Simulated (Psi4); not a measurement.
# C2F4 (tetrafluoroethylene): TPSS/STO-3G

Aim: the vertical ionisation energy of C2F4 (tetrafluoroethylene) at TPSS/STO-3G, from 2 runs. 

The calculation is run with Psi4 1.11.

## (1) Starting point

C2F4: 6 atoms, total charge 0, spin state singlet. SMILES: `FC(F)=C(F)F`. The coordinates come from a PBE0-D4/def2-TZVP relaxation.

Bond lengths: F1–C2 1.310 Å, C2–F3 1.310 Å, C2–C4 1.320 Å, C4–F5 1.310 Å, C4–F6 1.310 Å. Angles: F1–C2–F3 113.3°, F1–C2–C4 123.4°, F3–C2–C4 123.4°, C2–C4–F5 123.4°, C2–C4–F6 123.4°, F5–C4–F6 113.3°.

## (2) A single-point energy at TPSS/STO-3G

run.py reads:

```python
import psi4

psi4.set_memory(1600000000)
psi4.set_num_threads(1)
psi4.set_output_file('psi4.out', False)

molecule = psi4.geometry("""
0 1
F      1.169200    -1.134500    -0.708000
C      0.202500    -0.640200     0.025700
F     -0.337500    -1.520600     0.832300
C     -0.188400     0.618800    -0.041100
F      0.351500     1.499300    -0.847600
F     -1.155200     1.113100     0.692600
symmetry c1
""")

options = {'basis': 'STO-3G', 'puream': True, 'scf_type': 'pk', 'dft_radial_points': 99, 'dft_spherical_points': 590}
psi4.set_options(options)

e = psi4.energy('TPSS')
print('E =', round(e, 9))
for k, v in sorted(psi4.core.scalar_variables().items()):
    print(f'{k:45s} {v:18.10f}')
```

Run with:

```
$ python run.py
```

psi4.out, shortened:

```text
[...]
  Running in c1 symmetry.
[...]
  Nuclear repulsion =  245.555220689731556
[...]
  Multiplicity = 1
[...]
  Nalpha       = 24
  Nbeta        = 24
[...]
    Number of basis functions: 30
[...]
   @RKS iter   1:  -468.83402663617272   -1.01011e+00   6.55155e-03 DIIS/ADIIS
[...]
   @RKS iter   6:  -468.86131172096322   -2.32877e-08   6.12134e-07 DIIS
[...]
    Orbital Energies [Eh]
    ---------------------
    Doubly Occupied:
       1A    -24.168153     2A    -24.168137     3A    -24.168030
       4A    -24.167938     5A     -9.914855     6A     -9.914513
       7A     -1.114481     8A     -1.098493     9A     -1.051925
      10A     -1.040083    11A     -0.639021    12A     -0.442541
      13A     -0.402987    14A     -0.394907    15A     -0.365342
      16A     -0.335393    17A     -0.280595    18A     -0.223385
      19A     -0.194045    20A     -0.193005    21A     -0.185906
      22A     -0.178218    23A     -0.172875    24A     -0.051632
[...]
  @RKS Final Energy:  -468.86131172096322
   => Energetics <=
    Nuclear Repulsion Energy =            245.5552206897315557
    One-Electron Energy =               -1142.7177264228625972
    Two-Electron Energy =                 481.3985368654042531
    DFT Exchange-Correlation Energy =     -53.0973428532364125
    Empirical Dispersion Energy =           0.0000000000000000
    VV10 Nonlocal Energy =                  0.0000000000000000
    Total Energy =                       -468.8613117209632151
[...]
 Multipole Moments:
 ------------------------------------------------------------------------------------
     Multipole            Electronic (a.u.)      Nuclear  (a.u.)        Total (a.u.)
 ------------------------------------------------------------------------------------
 L = 1.  Multiply by 2.5417464519 to convert [e a0] to [Debye]
 Dipole X            :          0.0000199            0.0000453            0.0000651
 Dipole Y            :         -0.0000485           -0.0000226           -0.0000712
 Dipole Z            :         -0.0000129           -0.0000226           -0.0000355
 Magnitude           :                                                    0.0001028
[...]
```

On the terminal:

```text
E = -468.861311721
CURRENT ENERGY                                   -468.8613117210
CURRENT REFERENCE ENERGY                         -468.8613117210
DD SOLVATION ENERGY                                 0.0000000000
DFT FUNCTIONAL TOTAL ENERGY                      -468.8613117210
DFT TOTAL ENERGY                                 -468.8613117210
DFT VV10 ENERGY                                     0.0000000000
DFT XC ENERGY                                     -53.0973428532
GRID ELECTRONS ALPHA                               23.9999997441
GRID ELECTRONS BETA                                23.9999997441
GRID ELECTRONS TOTAL                               47.9999994882
NUCLEAR REPULSION ENERGY                          245.5552206897
ONE-ELECTRON ENERGY                             -1142.7177264229
PCM POLARIZATION ENERGY                             0.0000000000
PE ENERGY                                           0.0000000000
SCF ITERATION ENERGY                             -468.8613117210
SCF ITERATIONS                                      6.0000000000
SCF TOTAL ENERGY                                 -468.8613117210
TWO-ELECTRON ENERGY                               481.3985368654
XC GRID RADIAL POINTS                              99.0000000000
XC GRID SPHERICAL POINTS                          590.0000000000
XC GRID TOTAL POINTS                           326524.0000000000
```

It took 14 s on 1 thread of Intel Xeon Platinum 8223CL at 3.00GHz (Skylake/Cascade Lake), shared host; peak memory 0.83 GiB.

## (3) The doublet cation

job.py reads:

```python
import psi4

psi4.set_memory('1600 MB')
psi4.set_num_threads(1)
psi4.core.set_output_file('c2f4.out', False)

mol = psi4.geometry("""
1 2
F      1.169200    -1.134500    -0.708000
C      0.202500    -0.640200     0.025700
F     -0.337500    -1.520600     0.832300
C     -0.188400     0.618800    -0.041100
F      0.351500     1.499300    -0.847600
F     -1.155200     1.113100     0.692600
units angstrom
symmetry c1
""")

options = {'basis': 'STO-3G', 'reference': 'uks', 'puream': True, 'scf_type': 'pk', 'dft_radial_points': 99, 'dft_spherical_points': 590, 'maxiter': 100}
psi4.set_options(options)

e, wfn = psi4.energy('tpss', return_wfn=True)
print('E =', round(e, 9))
```

Run with:

```
$ python job.py
```

c2f4.out, shortened:

```text
[...]
  Running in c1 symmetry.
[...]
  Nuclear repulsion =  245.555220689731556
[...]
  Multiplicity = 2
[...]
  Nalpha       = 24
  Nbeta        = 23
[...]
    Number of basis functions: 30
[...]
   @UKS iter   1:  -468.58916341242082   -7.65243e-01   9.18292e-03 ADIIS/DIIS
[...]
   @UKS iter   7:  -468.64204378553825   -2.49929e-09   8.08474e-07 DIIS
[...]
   @S^2 Observed:                7.501667113E-01
[...]
    Orbital Energies [Eh]
    ---------------------
    Alpha Occupied:
       1A    -24.578485     2A    -24.578474     3A    -24.578368
       4A    -24.578276     5A    -10.321205     6A    -10.320848
       7A     -1.465619     8A     -1.448522     9A     -1.402584
      10A     -1.390817    11A     -1.010462    12A     -0.781560
      13A     -0.745247    14A     -0.737588    15A     -0.723918
      16A     -0.676801    17A     -0.636712    18A     -0.563893
      19A     -0.550917    20A     -0.549899    21A     -0.526237
      22A     -0.518561    23A     -0.517603    24A     -0.417767
    Alpha Virtual:
      25A     -0.227326    26A     -0.136062    27A     -0.082376
[...]
  @UKS Final Energy:  -468.64204378553825
   => Energetics <=
    Nuclear Repulsion Energy =            245.5552206897315557
    One-Electron Energy =               -1125.9407076106606382
    Two-Electron Energy =                 464.0295222718474406
    DFT Exchange-Correlation Energy =     -52.2860791364565927
    Empirical Dispersion Energy =           0.0000000000000000
    VV10 Nonlocal Energy =                  0.0000000000000000
    Total Energy =                       -468.6420437855382488
  UHF NO Occupations:
  HONO-2 :   22  A 1.9999766
  HONO-1 :   23  A 1.9999556
[...]
 Multipole Moments:
 ------------------------------------------------------------------------------------
     Multipole            Electronic (a.u.)      Nuclear  (a.u.)        Total (a.u.)
 ------------------------------------------------------------------------------------
 L = 1.  Multiply by 2.5417464519 to convert [e a0] to [Debye]
 Dipole X            :          0.0000529            0.0000453            0.0000982
 Dipole Y            :         -0.0000736           -0.0000226           -0.0000962
 Dipole Z            :         -0.0000298           -0.0000226           -0.0000524
 Magnitude           :                                                    0.0001471
[...]
```

Standard output:

```text
E = -468.642043786
```

It took 20 s on 1 thread of Intel Xeon Platinum 8223CL at 3.00GHz (Skylake/Cascade Lake), shared host; peak memory 0.84 GiB.

## (4) Outcome

Level: TPSS/STO-3G.

```
                                          quantity          value
                        singlet C2F4: total energy  -468.86131 Eh
                       singlet C2F4: dipole moment         0.00 D
                         singlet C2F4: HOMO energy       -1.40 eV
                         singlet C2F4: LUMO energy        3.95 eV
                       singlet C2F4: HOMO–LUMO gap        5.35 eV
                      doublet cation: total energy  -468.64204 Eh
doublet cation: HOMO energy (highest over α and β)      -11.37 eV
 doublet cation: LUMO energy (lowest over α and β)      -10.51 eV
                              doublet cation: ⟨S²⟩          0.750
vertical ionisation energy (to the doublet cation)       5.967 eV
```

The vertical ionisation energy comes to 5.97 eV (138 kcal/mol). −ε(HOMO) before ionisation, 1.40 eV, is 4.56 eV below this ionisation energy. In a minimal basis such a difference can be off by several eV, whatever the method.
